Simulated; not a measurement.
Relaxation path of CHO (intended: SMILES [CH]=O) (bond C1-H3 stretched by 0.9 A). Calculation: frozen-core CCSD(T)/def2-TZVP, unrestricted.

```xyz
3

C      0.2371     0.4752     0.0390
O      1.3005    -0.0359     0.0127
H     -1.5376    -0.4392    -0.0518
```
Charge 0, spin multiplicity 2.

Energy above the end point at the optimiser's evaluations (trial steps that it rejected included):

```
evaluation | kcal/mol
        1 | ############################## 6.75
        2 | ################## 4.13
        3 | ###################### 4.97
        4 | ############# 2.99
        5 | ######### 1.99
        6 | #### 1.00
        7 | ## 0.49
        8 | # 0.29
        9 | # 0.16
       10 | # 0.15
       11 | ## 0.35
       12 |  0.09
       13 |  0.06
       14 |  0.04
       15 |  0.02
       16 |  0.01
       17 |  0.00
       18 |  0.00
       19 |  0.00
       20 |  0.00
       21 |  0.00
       22 |  0.00
```

Distances along the way (Å):

| evaluation | O2–H3 | C1–H3 |
|---|---|---|
| 1 | 2.87 | 2.00 |
| 5 | 2.93 | 2.36 |
| 9 | 3.35 | 3.29 |
| 13 | 3.56 | 3.63 |
| 17 | 4.02 | 4.19 |
| 22 | 4.29 | 4.48 |

Outcome: it ends as separated CO + H (closest contact O2···H3 4.3 Å); very flat minimum (lowest mode 5 cm⁻¹; its symmetry is not resolved) (Cs). Which piece holds the spin is not read from the run. Distances between the pieces and their soft modes are only loosely converged. Another start of this set ends 16.6 kcal/mol lower at this level (the intended structure, SMILES [CH]=O; Cs). <S²> of the reference = 0.75.
